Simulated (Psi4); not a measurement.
# SiNH3F− (SMILES N[SiH-]F): BLYP/aug-cc-pVDZ

Aim: the vertical ionisation energy of SiNH3F− at BLYP/aug-cc-pVDZ, from 2 runs. 

Program for the calculation: Psi4 1.11.

3 further runs of the same task are left out: 3 set aside as unsound or not needed.

### Step 1. The system as given

SiNH3F− has 6 atoms, charge -1, and is taken as a singlet. As SMILES, `N[SiH-]F`. The coordinates come from a GFN2-xTB relaxation. This is one conformer, not always the lowest.

Bond lengths: N1–Si2 1.786 Å, Si2–F3 1.719 Å, N1–H4 1.014 Å, N1–H5 1.021 Å, Si2–H6 1.560 Å. Angles: N1–Si2–F3 97.4°, N1–Si2–H6 102.8°, F3–Si2–H6 93.1°, Si2–N1–H4 111.3°, Si2–N1–H5 115.3°, H4–N1–H5 107.1°.

### Step 2. Energy and gradient at BLYP/aug-cc-pVDZ

fh3nsi.in reads:

```
memory 1600 mb

molecule {
  -1 1
  N     -0.706270     0.064100    -0.656360
  Si    -0.018400    -0.572650     0.864030
  F      1.343770    -1.362790     0.175370
  H     -1.421390     0.759670    -0.473570
  H     -0.032070     0.487510    -1.296370
  H      0.834370     0.624160     1.386900
  symmetry c1
  no_reorient
  no_com
}

set {
  puream               true
  e_convergence        1e-09
  d_convergence        1e-08
  scf_type             pk
  dft_radial_points    99
  dft_spherical_points 590
}

e_tot, wfn = gradient("blyp/aug-cc-pVDZ", return_wfn=True)
oeprop(wfn, "MAYER_INDICES", "QUADRUPOLE", "WIBERG_LOWDIN_INDICES", title="BLYP")
```

Run with:

```console
$ psi4 -i fh3nsi.in -o fh3nsi.out -n 1
```

fh3nsi.out:

```text
[...]
  Running in c1 symmetry.
[...]
  Nuclear repulsion =  105.937450292562033
[...]
  Multiplicity = 1
[...]
  Nalpha       = 17
  Nbeta        = 17
[...]
    Number of basis functions: 100
[...]
   @RKS iter   1:  -445.35720939209949   -1.99379e-02   1.12160e-02 DIIS/ADIIS
[...]
   @RKS iter  13:  -445.95438912174001   -2.76259e-11   7.07904e-09 DIIS
[...]
    Orbital Energies [Eh]
    ---------------------
    Doubly Occupied:
       1A    -65.302237     2A    -24.074263     3A    -13.815403
       4A     -4.859655     5A     -3.282144     6A     -3.279308
       7A     -3.275587     8A     -0.834840     9A     -0.574719
      10A     -0.259356    11A     -0.241967    12A     -0.172425
      13A     -0.151933    14A     -0.130991    15A     -0.096110
      16A     -0.032129    17A      0.044558
[...]
  @RKS Final Energy:  -445.95438912174001
   => Energetics <=
    Nuclear Repulsion Energy =            105.9374502925620334
    One-Electron Energy =                -834.7948079384290168
    Two-Electron Energy =                 322.4638731287863038
    DFT Exchange-Correlation Energy =     -39.5609046046593775
    Empirical Dispersion Energy =           0.0000000000000000
    VV10 Nonlocal Energy =                  0.0000000000000000
    Total Energy =                       -445.9543891217400073
[...]
  -Total Gradient:
     Atom            X                  Y                   Z
    ------   -----------------  -----------------  -----------------
       1        0.006599273468     0.000341724113     0.021367111287
       2        0.008497171512     0.008173576433    -0.033553359213
       3       -0.014552880629     0.011402078692     0.009961705519
       4        0.010795035438    -0.006324740681    -0.000116658926
       5       -0.006198221308    -0.005478139386     0.005493503358
       6       -0.005126119854    -0.008210026845    -0.003190191710
[...]
 Multipole Moments:
 ------------------------------------------------------------------------------------
     Multipole            Electronic (a.u.)      Nuclear  (a.u.)        Total (a.u.)
 ------------------------------------------------------------------------------------
 L = 1.  Multiply by 2.5417464519 to convert [e a0] to [Debye]
 Dipole X            :        -12.0039257           11.8549134           -0.1490123
 Dipole Y            :         35.6372769          -33.9435819            1.6936950
 Dipole Z            :        -17.8662700           16.4353072           -1.4309628
 Magnitude           :                                                    2.2222651
 L = 2.  Multiply by 1.3450342976 to convert [e a0^2] to [Debye ang]
 Quadrupole XX       :       -108.3452842           80.2256593          -28.1196249
 Quadrupole XY       :         60.4016124          -61.5134379           -1.1118255
[...]
```

Wall time 31 s (1 thread of AMD EPYC 7B13 (Zen 3), shared host); peak memory 0.82 GiB.

### Step 3. Doublet neutral SiNH3F: a single-point energy at UBLYP/aug-cc-pVDZ

fh3nsi.py reads:

```python
import psi4

psi4.set_memory('1600 MB')
psi4.set_num_threads(1)
psi4.core.set_output_file('output.dat', False)

molecule = psi4.geometry("""
0 2
N     -1.33465687     0.12113144    -1.24034064
Si    -0.03477096    -1.08215167     1.63278006
F      2.53935727    -2.57529987     0.33140127
H     -2.68603782     1.43556825    -0.89491760
H     -0.06060352     0.92126038    -2.44978426
H      1.57673079     1.17949146     2.62086116
units bohr
symmetry c1
""")

psi4.set_options({
    'reference': 'uks',
    'puream': True,
    'e_convergence': 1e-09,
    'd_convergence': 1e-08,
    'scf_type': 'pk',
    'dft_radial_points': 99,
    'dft_spherical_points': 590,
    'maxiter': 200,
})

E, wfn = psi4.energy('blyp/aug-cc-pVDZ', molecule=molecule, return_wfn=True)
psi4.oeprop(wfn, 'MULLIKEN_CHARGES', 'WIBERG_LOWDIN_INDICES', 'QUADRUPOLE', title='BLYP')
print(f'blyp/aug-cc-pVDZ energy: {E:.10f} Eh')
for k, v in sorted(psi4.core.scalar_variables().items()):
    print(f'{k:45s} {v:18.10f}')
```

Run with:

```console
$ python fh3nsi.py
```

output.dat (excerpt; [...] marks lines left out):

```text
[...]
  Running in c1 symmetry.
[...]
  Nuclear repulsion =  105.937450389034623
[...]
  Multiplicity = 2
[...]
  Nalpha       = 17
  Nbeta        = 16
[...]
    Number of basis functions: 100
[...]
   @UKS iter   1:  -445.40500311355038   -6.77316e-02   1.06053e-02 DIIS/ADIIS
[...]
   @UKS iter  14:  -445.89594841090332   -5.40012e-12   4.94041e-09 DIIS
[...]
   @S^2 Observed:                7.529609473E-01
[...]
  @UKS Final Energy:  -445.89594841090332
   => Energetics <=
    Nuclear Repulsion Energy =            105.9374503890346233
    One-Electron Energy =                -827.2850799832652910
    Two-Electron Energy =                 314.7782135394938905
    DFT Exchange-Correlation Energy =     -39.3265323561665667
    Empirical Dispersion Energy =           0.0000000000000000
    VV10 Nonlocal Energy =                  0.0000000000000000
    Total Energy =                       -445.8959484109033156
[...]
 Multipole Moments:
 ------------------------------------------------------------------------------------
     Multipole            Electronic (a.u.)      Nuclear  (a.u.)        Total (a.u.)
 ------------------------------------------------------------------------------------
 L = 1.  Multiply by 2.5417464519 to convert [e a0] to [Debye]
 Dipole X            :          1.6630798           -2.2741295           -0.6110497
 Dipole Y            :         -3.4380348            4.1814664            0.7434317
 Dipole Z            :          1.2926454           -1.0326147            0.2600307
 Magnitude           :                                                    0.9968392
 L = 2.  Multiply by 1.3450342976 to convert [e a0^2] to [Debye ang]
 Quadrupole XX       :        -95.9733745           76.1236195          -19.8497551
 Quadrupole XY       :         49.2215689          -49.6077097           -0.3861407
[...]
  Mulliken Charges: (a.u.)
   Center  Symbol    Alpha    Beta     Spin     Total
       1     N     3.56465  3.49235  0.07231 -0.05700
       2    SI     7.11400  6.46347  0.65053  0.42254
       3     F     4.77925  4.74587  0.03338 -0.52513
       4     H     0.55311  0.55180  0.00131 -0.10490
       5     H     0.56440  0.54298  0.02142 -0.10738
       6     H     0.42459  0.20354  0.22104  0.37187
   Total alpha = 17.00000, Total beta = 16.00000, Total charge =  0.00000
  Wiberg Bond Indices using Orthogonal Lowdin Orbitals:
[...]
```

The script printed:

```text
blyp/aug-cc-pVDZ energy: -445.8959484109 Eh
CURRENT ENERGY                                   -445.8959484109
CURRENT REFERENCE ENERGY                         -445.8959484109
DD SOLVATION ENERGY                                 0.0000000000
DFT FUNCTIONAL TOTAL ENERGY                      -445.8959484109
DFT TOTAL ENERGY                                 -445.8959484109
DFT VV10 ENERGY                                     0.0000000000
DFT XC ENERGY                                     -39.3265323562
GRID ELECTRONS ALPHA                               16.9999993696
GRID ELECTRONS BETA                                15.9999993689
GRID ELECTRONS TOTAL                               32.9999987385
NUCLEAR REPULSION ENERGY                          105.9374503890
ONE-ELECTRON ENERGY                              -827.2850799833
PCM POLARIZATION ENERGY                             0.0000000000
PE ENERGY                                           0.0000000000
SCF ITERATION ENERGY                             -445.8959484109
SCF ITERATIONS                                     14.0000000000
SCF TOTAL ENERGY                                 -445.8959484109
TWO-ELECTRON ENERGY                               314.7782135395
XC GRID RADIAL POINTS                              99.0000000000
XC GRID SPHERICAL POINTS                          590.0000000000
XC GRID TOTAL POINTS                           339065.0000000000
```

Run time: 32 s. Hardware: 1 thread of AMD EPYC 7B13 (Zen 3), shared host; peak memory 0.8 GiB.

### Step 4. Results

Level: BLYP/aug-cc-pVDZ.

| quantity | value |
| --- | --- |
| singlet SiNH3F−: total energy | -445.95439 Eh |
| singlet SiNH3F−: HOMO energy | 1.21 eV |
| singlet SiNH3F−: LUMO energy | 2.75 eV |
| singlet SiNH3F−: HOMO–LUMO gap (to an unbound level, set by the basis) | 1.54 eV |
| singlet SiNH3F−: largest force on an atom | 1.829 eV/Å |
| doublet neutral SiNH3F: total energy | -445.89595 Eh |
| doublet neutral SiNH3F: dipole moment | 2.53 D |
| doublet neutral SiNH3F: HOMO energy (highest over α and β) | -5.84 eV |
| doublet neutral SiNH3F: LUMO energy (lowest over α and β) | -4.54 eV |
| doublet neutral SiNH3F: ⟨S²⟩ | 0.753 |
| vertical detachment energy (to the doublet neutral) | 1.590 eV |

**Reading.** The vertical ionisation energy comes to 1.59 eV (37 kcal/mol). The largest force (singlet SiNH3F−) is 1.83 eV/Å: the shape isn't a stationary point for this species at this level. The HOMO (singlet SiNH3F−) lies at positive energy, 1.21 eV, as semi-local functionals often give for anions; only total energies tell whether the electron is bound. Mulliken charges (doublet neutral SiNH3F) run from -0.53 on F3 to +0.42 on Si2; in a basis this large or diffuse they mean little.
